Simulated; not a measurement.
Input (BLYP/def2-TZVPD):

Input:
```yaml
crystal:
  periodic: [false, false, false]
  atoms:
    - {symbol: C, position_ang: [-0.00000000, -0.00000000, -0.63123354]}
    - {symbol: N, position_ang: [0.00000000, 0.00000000, 0.54105732]}
basis:
  gaussian:
    orbitals: def2-TZVPD
hamiltonian:
  xc: {name: BLYP}
total_charge: 1
output: {forces: true}
```

End of the output:

```
353 factors; their error is unknown
mean field: 0.11 GiB planned
mean field evaluation 1: about -2482.7931 eV, gradient 1.1e2 eV
mean field evaluation 2: about -2349.0154 eV, gradient 2.2e2 eV
mean field evaluation 4: about -2495.6616 eV, gradient 7.8e1 eV
mean field evaluation 8: about -2508.9660 eV, gradient 2.6e0 eV
mean field evaluation 16: about -2508.9799 eV, gradient 4.7e-3 eV
mean field evaluation 32: about -2505.6351 eV, gradient 5.1e-6 eV
mean field -2508.97987270 eV, -92.2033096739 hartree, gradient 3.8e-6 eV, S^2 0.000000; 3 other end points of the search recorded, 0 dependent functions left out
the calculation of the forces begins
reference -2508.98005149 eV, -92.2033162445 hartree; 6, 6 occupied and 68, 68 virtual orbitals, 353 factors
Total energy: -2508.98005149 eV, -92.2033162445 hartree
Atom 0 at    -0.000000    -0.000000    -0.631234 Å, force    -0.000000    -0.000000    -1.072380 eV/Å
Atom 1 at     0.000000     0.000000     0.541057 Å, force     0.000000     0.000000     1.072380 eV/Å
Dipole moment:     0.000000     0.000000    -0.379869 e Å
```
